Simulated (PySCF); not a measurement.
# HNC (hydrogen isocyanide) at 5 levels

Wanted: a comparison of 5 runs (UPBE0/STO-3G, r2SCAN/STO-3G, wB97X-V/STO-3G, MP2/STO-3G, CCSD(T)/STO-3G) of HNC (hydrogen isocyanide). Input form: a Python script.

The calculation is run with PySCF 2.14.0.

18 further runs of the same task are left out: 7 that didn't finish, 11 set aside as unsound or not needed.

**1. Starting point**

HNC has 3 atoms, charge 0, and is taken as a singlet. As SMILES, `[C-]#[NH+]`. The C1–N2 distance was set to 2.548 Å, away from the relaxed value. At this shape a bond of the SMILES string is far longer than usual.

Bond lengths: N2–H3 0.998 Å. A long bond or contact: C1–N2 2.548 Å.

**2. A single-point energy at UPBE0/STO-3G (run 1)**

Contents of start.xyz:

```xyz
3
CHN
C     -1.404147     1.989258    -0.544040
N      0.030280    -0.042450     0.011770
H      0.591450    -0.838600     0.229100
```

Contents of job.py:

```python
from pyscf import gto, dft

mol = gto.M(
    atom='start.xyz',
    basis='sto-3g',
    verbose=3,
    max_memory=1860,
)

ks = dft.UKS(mol)
ks.xc = 'pbe0'
ks.grids.level = 5
ks.conv_tol = 1e-10
ks.kernel()
if not ks.converged:
    ks = ks.newton().run(ks.mo_coeff, ks.mo_occ)
for _ in range(3):
    mo, _, stable, _ = ks.stability(return_status=True)
    if stable:
        break
    ks.kernel(ks.make_rdm1(mo, ks.mo_occ))

etot = ks.e_tot
print('Final energy', etot)
```

Launch:

```bash
$ OMP_NUM_THREADS=1 python job.py
```

Standard output:

```text
converged SCF energy = -91.5565077070611  <S^2> = 5.720997e-10  2S+1 = 1
<class 'pyscf.dft.uks.UKS'> wavefunction has an internal instability
converged SCF energy = -91.7473503797038  <S^2> = 1.9820096  2S+1 = 2.9879824
<class 'pyscf.dft.uks.UKS'> wavefunction is stable in the internal stability analysis
Final energy -91.7473503797038
```

Run time: 11 s. Hardware: 1 thread of Arm Neoverse V1, shared host; peak memory 0.3 GiB.

**3. A single-point energy at r2SCAN/STO-3G (run 2)**

Contents of geometry.xyz:

```xyz
3
CHN
C     -1.404147     1.989258    -0.544040
N      0.030280    -0.042450     0.011770
H      0.591450    -0.838600     0.229100
```

Contents of input.py:

```python
from pyscf import gto, dft

molecule = gto.M(
    atom='geometry.xyz',
    verbose=3,
    max_memory=1860,
    basis='sto-3g',
)

mf = dft.RKS(molecule)
mf.xc = 'r2scan'
mf.conv_tol = 1e-10
mf.grids.level = 5
mf.kernel()
if not mf.converged:
    mf = mf.newton().run(mf.mo_coeff, mf.mo_occ)

e_tot = mf.e_tot
print('E = %.10f Eh' % e_tot)
```

Launch:

```bash
$ OMP_NUM_THREADS=1 python input.py
```

Standard output:

```text
SCF not converged.
SCF energy = -91.658382851266
converged SCF energy = -91.6583828566405
E = -91.6583828566 Eh
```

It took 6 s on 1 thread of Arm Neoverse V1, shared host; peak memory 0.2 GiB.

**4. The energy at wB97X-V/STO-3G (run 3)**

Contents of calc.py:

```python
from pyscf import gto, dft

system = gto.M(
    atom='''
C   -1.404147   1.989258  -0.544040
N    0.030280  -0.042450   0.011770
H    0.591450  -0.838600   0.229100
''',
    verbose=4,
    spin=0,
    charge=0,
    basis='sto-3g',
    max_memory=1860,
)

mf = dft.RKS(system, xc='wb97x-v')
mf.grids.level = 5
mf.conv_tol = 1e-10
mf.nlcgrids.level = 1
mf.kernel()
if not mf.converged:
    mf = mf.newton().run(mf.mo_coeff, mf.mo_occ)

e_final = mf.e_tot
print(f'total energy: {e_final:.8f} hartree')
```

Launch:

```bash
$ OMP_NUM_THREADS=1 python calc.py
```

Standard output:

```text
PySCF version 2.14.0

[... 108 lines left out ...]
converged SCF energy = -91.5955927973961
total energy: -91.59559280 hartree
```

Run time: 15 s. Hardware: 1 thread of Arm Neoverse V1, shared host; peak memory 0.15 GiB.

Run 4 isn't shown in full; the table further down has it.

**5. The energy at CCSD(T)/STO-3G (run 5)**

Contents of input.py:

```python
from pyscf import gto, scf, cc

mol = gto.Mole()
mol.atom = [
    ('C', (-1.404147, 1.989258, -0.544040)),
    ('N', (0.030280, -0.042450, 0.011770)),
    ('H', (0.591450, -0.838600, 0.229100)),
]
mol.verbose = 3
mol.basis = 'sto-3g'
mol.max_memory = 1860
mol.build()

calc0 = scf.RHF(mol)
calc0.conv_tol = 1e-10
calc0.kernel()
if not calc0.converged:
    calc0 = calc0.newton().run(calc0.mo_coeff, calc0.mo_occ)

mycc = cc.CCSD(calc0, frozen=2)
mycc.kernel()
e_t = mycc.ccsd_t()
energy = mycc.e_tot + e_t
print('E = %.10f Eh' % energy)
```

Launch:

```bash
$ OMP_NUM_THREADS=1 python input.py
```

Standard output:

```text
converged SCF energy = -90.9552487266335
E(CCSD) = -91.54034169134836  E_corr = -0.5850929647148476
CCSD(T) correction = -0.0180151329816949
E = -91.5583568243 Eh
```

It took 0.88 s on 1 thread of Arm Neoverse V1, shared host; peak memory 0.1 GiB.

**6. All runs side by side**

```tsv
run	level	follow instability	nlc grid	energy (Eh)	dipole moment (D) of the reference	HOMO energy (eV)	LUMO energy (eV)	wall time
1	UPBE0/STO-3G	yes	–	-91.747350	1.86	-3.07	1.16	11 s
2	r2SCAN/STO-3G	–	–	-91.658383	0.26	-1.91	-1.42	6 s
3	wB97X-V/STO-3G	–	1	-91.595593	0.49	-4.32	1.43	15 s
4	MP2/STO-3G	–	–	-91.723673	0.90	-3.49	2.54	0.72 s
5	CCSD(T)/STO-3G	–	–	-91.558357	0.90	-3.49	2.54	0.88 s
```

**7. What came out**

| quantity | value |
| --- | --- |
| run 5: total energy | -91.55836 Eh |
| run 5: dipole moment (Hartree–Fock density) | 0.90 D |
| run 5: HOMO energy (Hartree–Fock orbitals) | -3.49 eV |
| run 5: LUMO energy (Hartree–Fock orbitals) | 2.54 eV |
| run 5: HOMO–LUMO gap (Hartree–Fock orbitals) | 6.03 eV |
| run 5: correlation energy (2 core orbitals frozen) | -603.1 mEh |
| run 5: (T) correction | -18.02 mEh |
| run 5: T1 diagnostic | 0.053 |

What this shows: Over runs 1, 2, 3 the dipole moment (its size) runs from 0.26 D (r2SCAN/STO-3G) to 1.86 D (UPBE0/STO-3G). The two dipoles point in opposite directions. Over runs 1, 2, 3 the HOMO–LUMO gap runs from 0.49 eV (r2SCAN/STO-3G) to 5.75 eV (wB97X-V/STO-3G). Totals of different functionals can't be ranked against each other. In run 5 the T1 diagnostic is large, so a single reference may not serve. In runs 1, 2, 3, 4, 5 the basis is minimal, so the values are rough. In runs 2, 3, 4, 5 a closed-shell determinant meets a far-stretched bond, which it describes badly. Spin contamination of the reference: run 1 ⟨S²⟩ = 1.98. Where it is this large, the reference is a mixture of spin states, and values that rest on it are in doubt. All runs together took 33 s, the longest 15 s.
